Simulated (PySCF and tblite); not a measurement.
Values are calculated unless marked as measured or tabulated.
Methane, trifluoro-, CHF₃, numbered as in [F:1][CH:2]([F:3])[F:4].

GFN2-xTB molecular dynamics (tblite; Langevin, friction 0.005 fs⁻¹, 1.5 fs steps, hydrogen mass 4 u): 400 + 8000 steps at each temperature, started from the lowest conformer, nuclei classical.

GIAO shieldings at B3LYP/pcSseg-1 (PySCF) on 20 frames a temperature; like atoms are averaged, and of two unlike H on one atom a is the less shielded at the minimum.

(1) How far do thermal motions move the shieldings from their values at the minimum?

(2) What do the single frames at 300 K give for H2?

Changes within two standard errors are not significant.

The study took 3.3 min on 1 thread of AMD EPYC 7B13 (shared host) (rough), peak memory 0.35 GiB, launched as `OMP_NUM_THREADS=1 python ens_run.py task.json out`.

Answers

(1) 
```csv
signal,σ at minimum (ppm),"Δσ, 300 K","Δσ, 500 K","Δσ, 800 K"
F1/F3/F4,257.4,-5.6 ± 2.0,-9.9 ± 2.3,-15.8 ± 3.3
C2,55.5,-2.0 ± 0.9,-2.7 ± 1.1,-3.5 ± 1.6
H2,25.13,-0.27 ± 0.13,-0.23 ± 0.16,-0.66 ± 0.24
```

Errors are standard errors over frames. Zero-point motion is missing, and a reference compound would move too.

(2) 
| t (fs) | V above the minimum, tight binding (kcal/mol) | E above it, DFT (kcal/mol) | torsions (°) | σ (ppm) |
| --- | --- | --- | --- | --- |
| 900 | 1.6 | 1.1 | none | 25.36 |
| 1500 | 2.3 | 1.9 | none | 24.93 |
| 2100 | 1.9 | 2.2 | none | 24.22 |
| 2700 | 1.5 | 2.0 | none | 24.71 |
| 3300 | 2.1 | 3.3 | none | 25.61 |
| 3900 | 3.1 | 3.1 | none | 24.29 |
| 4500 | 2.2 | 2.6 | none | 24.87 |
| 5100 | 1.5 | 2.2 | none | 25.35 |
| 5700 | 1.6 | 1.6 | none | 25.20 |
| 6300 | 4.5 | 5.3 | none | 24.22 |
| 6900 | 4.1 | 4.5 | none | 24.57 |
| 7500 | 1.2 | 2.5 | none | 24.89 |
| 8100 | 4.1 | 4.4 | none | 26.00 |
| 8700 | 1.8 | 2.7 | none | 24.06 |
| 9300 | 5.3 | 5.4 | none | 23.89 |
| 9900 | 3.7 | 3.1 | none | 24.63 |
| 10500 | 1.0 | 1.1 | none | 24.97 |
| 11100 | 1.4 | 1.8 | none | 25.89 |
| 11700 | 1.8 | 1.1 | none | 25.12 |
| 12300 | 2.8 | 3.4 | none | 24.47 |
